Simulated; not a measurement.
Ideal-gas functions of AlH5SSi, SMILES `[AlH2][SiH2]S` at 400 K and 1 bar, from a frequency run at PBE0-D4/def2-TZVP.

Molar mass 92.18 g/mol, point group Cs (symmetry number 1), electronic degeneracy 1, moments of inertia 48.899, 227.729, 270.896 u Å². Harmonic wavenumbers (cm⁻¹, unscaled): 64, 97, 191, 363, 363, 414, 515, 571, 665, 677, 755, 823, 939, 1914, 1929, 2180, 2183, 2700.

Use S(trans) = R[1.5 ln M + 2.5 ln T − 1.1517]; rotational temperatures θ = 24.2544 K / I; S(rot) = R[ln(√π/σ · √(T³/θAθBθC)) + 1.5]; for each mode x = 1.438777 ν̃/T, S = R[x/(eˣ − 1) − ln(1 − e⁻ˣ)] and H = RT x/(eˣ − 1); 1 cm⁻¹ = 0.0119627 kJ/mol; R = 8.31446 J/(mol·K).

By hand: the entropy, in J/(mol·K).

Translation 171.4. Rotation: θ = 0.496, 0.1065, 0.0895 K, giving 114.2. Vibration, mode by mode: 20.54, 17.11, 11.60, 6.66, 6.66, 5.73, 4.28, 3.65, 2.80, 2.71, 2.17, 1.79, 1.28, 0.07, 0.06, 0.03, 0.03, 0.01, in all 87.2. Electronic 0.0. Sum 372.8 J/(mol·K).

By hand: H − E and G − E in kJ/mol, counted from the electronic energy.

Zero-point energy ½ × 17343 × 0.0119627 = 103.7; thermal vibration 18.1; translation, rotation and pV give 4 RT = 13.3. H − E = 135.1 kJ/mol, and G − E = 135.1 − 400 × 372.8/1000 = -14.0 kJ/mol.

Vibration gives 23 % of the entropy, 37.7 J/(mol·K) of it from the modes under 150 cm⁻¹: soft modes count most, and the harmonic formula is weakest for them. The sum counts one conformer and one mirror image; others add a mixing term.

Wall-clock times of runs on this molecule (8 atoms): PBE0-D4/def2-TZVP relaxation, 36 s; PBE0-D4/def2-TZVP vibrational analysis, 91 s. They ran on 2 threads of Arm Neoverse V1. The hosts were shared, and the program was a development build.
